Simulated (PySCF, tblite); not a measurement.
# CH5P: geometry, vibrations

What do calculations give for the geometry, vibrations of CH5P (`C=[PH3]`)?

Computed with tblite 0.8.0 and PySCF 2.14.0 and routines of our own; the level stands in each step. Atoms count from 0.

### Step 1. The starting structure

7 atoms, charge 0, multiplicity 1; geometry from: start built from the parent or by distance geometry.

### Step 2. Optimising the geometry with GFN2-xTB

What the job is given:

```
{"job": {"kind": "relax", "xc": "GFN2-xTB", "basis": "xTB"}, "charge": 0, "multiplicity": 1}
C      0.985700    -0.096200    -0.001900
P     -0.665400     0.109200    -0.017100
H      1.672700     0.738600    -0.005800
H      1.315400    -1.117700    -0.005600
H     -1.167200    -0.357500     1.237300
H     -0.931700     1.452100    -0.252400
H     -1.202800    -0.718700    -1.008700
```

Command:

```bash
> OMP_NUM_THREADS=1 python redox_run.py task.json out
```

The driver reads the jobs from task.json and runs them one after another.

Log:

```text
step      E/eV     max force
  0    -193.21194    2.481
  1    -193.32598    1.369
  2    -193.46200    1.400
  3    -193.56434    1.526
  4    -193.67854    1.005
  5    -193.71543    0.656
  6    -193.73963    0.610
  7    -193.76980    0.839
  8    -193.81222    1.038
  9    -193.85159    0.788
 10    -193.89414    0.464
 11    -193.90105    0.363
 12    -193.91142    0.277
 13    -193.92886    0.261
 14    -193.93164    0.193
 15    -193.93534    0.164
 16    -193.93823    0.193
 17    -193.94308    0.260
 18    -193.94816    0.300
 19    -193.95318    0.235
 20    -193.95672    0.148
 21    -193.95897    0.170
 22    -193.96035    0.139
 23    -193.96140    0.113
 24    -193.96248    0.120
 25    -193.96375    0.099
 26    -193.96478    0.091
 27    -193.96533    0.052
 28    -193.96564    0.060
 29    -193.96600    0.067
 30    -193.96654    0.072
 31    -193.96705    0.066
 32    -193.96730    0.032
 33    -193.96738    0.022
 34    -193.96742    0.023
 35    -193.96748    0.022
 36    -193.96751    0.013
 37    -193.96752    0.004
```

The steps of the relaxation: (not every step is listed)

```csv
step,energy from step 0 (eV),largest force (eV/Å)
0,0.0000,2.4808
1,-0.1140,1.3686
2,-0.2501,1.4001
3,-0.3524,1.5263
4,-0.4666,1.0045
5,-0.5035,0.6562
6,-0.5277,0.6095
7,-0.5579,0.8390
8,-0.6003,1.0377
10,-0.6822,0.4640
12,-0.6995,0.2768
14,-0.7197,0.1934
16,-0.7263,0.1926
18,-0.7362,0.2998
20,-0.7448,0.1476
22,-0.7484,0.1387
24,-0.7505,0.1199
26,-0.7528,0.0908
28,-0.7537,0.0605
30,-0.7546,0.0717
32,-0.7554,0.0323
33,-0.7554,0.0220
34,-0.7555,0.0231
35,-0.7555,0.0220
36,-0.7556,0.0125
37,-0.7556,0.0041
```

Close pairs (by a distance rule), those that changed most:

```csv
bond,before (Å),after (Å),change (Å)
C0–P1,1.664,1.692,+0.029
P1–H6,1.399,1.380,-0.019
C0–H3,1.073,1.088,+0.015
P1–H5,1.389,1.380,-0.009
C0–H2,1.081,1.088,+0.007
P1–H4,1.429,1.427,-0.003
```

The next job starts from the end point, and lists it.

### Step 3. Infrared spectrum with GFN2-xTB

What the job is given:

```
{"job": {"kind": "ir", "xc": "GFN2-xTB", "basis": "xTB"}, "charge": 0, "multiplicity": 1}
C      1.103499    -0.058413    -0.300208
P     -0.549552     0.055691     0.044207
H      1.672150     0.651728     0.296641
H      1.459709    -1.076327    -0.155696
H     -1.407601    -0.133599     1.168146
H     -1.008235     1.315302    -0.282971
H     -1.263303    -0.744573    -0.824274
```

Log:

```text
mode    cm-1     km/mol
  1     407.6     18.40
  2     603.1      3.03
  3     613.9     17.95
  4     767.4     81.80
  5     939.4      9.66
  6     966.1      0.50
  7    1018.2     31.25
  8    1147.9      6.86
  9    1154.2    221.91
 10    1377.8      4.08
 11    2052.9    303.86
 12    2394.5    108.31
 13    2427.7    119.09
 14    2968.4     15.31
 15    2980.9     29.92
ZPE 130.514  H(298)-E 142.723  G(298)-E 67.047 kJ/mol  S 253.82 J/(mol K)
```

Which atoms move in the most intense modes:

```csv
cm⁻¹,km/mol,atoms
408,18.4,"H2 32 %, H3 32 %, H6 15 %, H5 15 %"
767,81.8,"H3 33 %, H2 33 %, C0 26 %"
1018,31.2,"C0 28 %, H5 24 %, H6 24 %, P1 17 %"
1154,221.9,"H4 37 %, H6 24 %, H5 22 %, P1 11 %"
2053,303.9,H4 96 %
2394,108.3,"H6 49 %, H5 48 %"
2428,119.1,"H5 49 %, H6 48 %"
2981,29.9,"H3 45 %, H2 45 %"
```

### Step 4. Relaxing the molecule at PBE0-D3(BJ)/def2-SVP

Settings changed since step 3:

```diff
@@ -1,2 +1,2 @@
-{"job": {"kind": "ir", "xc": "GFN2-xTB", "basis": "xTB"}, "charge": 0, "multiplicity": 1}
+{"job": {"xc": "PBE0", "basis": "def2-SVP", "d3": "d3bj", "grid": 1, "kind": "geom"}, "charge": 0, "multiplicity": 1}
 C      1.103499    -0.058413    -0.300208
```

Log:

```text
step   0  E = -382.05136765  max force = 0.016884
step   1  E = -382.05545247  max force = 0.004746
step   2  E = -382.05580745  max force = 0.002806
step   3  E = -382.05597216  max force = 0.000818
step   4  E = -382.05598784  max force = 0.000323
step   5  E = -382.05598941  max force = 0.000027
optimisation converged
```

Run time: 4.7 s. Hardware: 1 thread of Arm Neoverse V1, shared host; peak memory 0.26 GiB.

Along the way:

```csv
step,energy from step 0 (eV),largest force component (eV/Å)
0,0.0000,0.8682
1,-0.1112,0.2440
2,-0.1208,0.1443
3,-0.1253,0.0421
4,-0.1257,0.0166
5,-0.1258,0.0014
```

Distances of close pairs at the start and the end, largest changes first:

```csv
bond,before (Å),after (Å),change (Å)
P1–H5,1.380,1.418,+0.038
P1–H6,1.380,1.418,+0.038
P1–H4,1.427,1.460,+0.034
C0–P1,1.692,1.670,-0.022
C0–H2,1.088,1.093,+0.005
C0–H3,1.088,1.093,+0.005
```

The final coordinates are the input of the step that follows.

```csv
at the end point,value
point group (found at 0.08 Å tolerance),Cs
"rotational constants (GHz, main isotopes)","76.330, 13.913, 13.190"
dipole moment (D),2.18
```

### Step 5. Harmonic vibrations (CH₅P): PBE0-D3(BJ)/def2-SVP

What the job is given:

```
{"job": {"xc": "PBE0", "basis": "def2-SVP", "d3": "d3bj", "grid": 2, "kind": "hessian"}, "charge": 0, "multiplicity": 1}
C      1.090477    -0.106622    -0.146430
P     -0.563918     0.075843    -0.005078
H      1.715034     0.665348     0.309673
H      1.479013    -1.127885    -0.150887
H     -1.426449    -0.109429     1.158754
H     -0.996389     1.387311    -0.328346
H     -1.282796    -0.773469    -0.884494
```

Log:

```text
coarse grid: 5816 points
cycle   1  E = -381.9520064679  dE =  9.877e-02  |g| = 4.519e-01  |ddm| = 2.399e+00
cycle   2  E = -381.8445874620  dE =  1.074e-01  |g| = 7.179e-01  |ddm| = 1.736e+00
cycle   3  E = -382.0122519628  dE = -1.677e-01  |g| = 3.424e-02  |ddm| = 1.255e+00
cycle   4  E = -382.0126461398  dE = -3.942e-04  |g| = 1.350e-02  |ddm| = 7.849e-02
cycle   5  E = -382.0127069161  dE = -6.078e-05  |g| = 2.287e-03  |ddm| = 2.076e-02
cycle   6  E = -382.0127085416  dE = -1.626e-06  |g| = 1.928e-04  |ddm| = 4.330e-03
final grid: 50000 points
cycle   7  E = -382.0559848052  dE = -4.641e-06  |g| = 5.055e-03  |ddm| = 1.526e-02
cycle   8  E = -382.0559758154  dE =  8.990e-06  |g| = 7.459e-03  |ddm| = 1.467e-02
cycle   9  E = -382.0559919227  dE = -1.611e-05  |g| = 3.128e-04  |ddm| = 9.675e-03
cycle  10  E = -382.0559919596  dE = -3.693e-08  |g| = 5.273e-05  |ddm| = 6.638e-04
cycle  11  E = -382.0559919604  dE = -7.496e-10  |g| = 2.073e-05  |ddm| = 8.011e-05
cycle  12  E = -382.0559919605  dE = -1.451e-10  |g| = 1.827e-06  |ddm| = 3.424e-05
cycle  13  E = -382.0559919605  dE =  7.390e-13  |g| = 4.580e-07  |ddm| = 3.600e-06
converged SCF energy = -382.0559919605

mode    cm-1
  1     304.5
  2     476.3
  3     670.2
  4     720.1
  5     950.0
  6     959.3
  7    1001.2
  8    1180.9
  9    1186.3
 10    1353.6
 11    2143.0
 12    2448.9
 13    2469.6
 14    3175.2
 15    3287.9
ZPE 133.544  H(298)-E 146.234  G(298)-E 69.642 kJ/mol  S 256.89 J/(mol K)
```

It took 20 s on 1 thread of Arm Neoverse V1, shared host; peak memory 0.76 GiB.

Zero-point energy 133.54 kJ/mol (xTB gave 130.51).

### Step 6. What came out

| quantity | value |
| --- | --- |
| strongest single infrared mode (GFN2-xTB) | 2053 cm⁻¹, 304 km/mol |
| zero-point energy (GFN2-xTB) | 31.2 kcal/mol |
| point group | Cs |
| rotational constants (main isotopes) | 76.33, 13.91, 13.19 GHz |

**Reading.** All 15 modes are real, so the xTB geometry is a minimum. The strongest single mode, at 2053 cm⁻¹, moves mainly H4. Unscaled tight-binding wavenumbers are off by several per cent, some by more. Its intensities can rank the bands wrongly. The optimisation took 5 steps and gained 0.126 eV; among the close pairs (by a distance rule), P1–H5 changed most, from 1.380 to 1.418 Å (PBE0/def2-SVP).
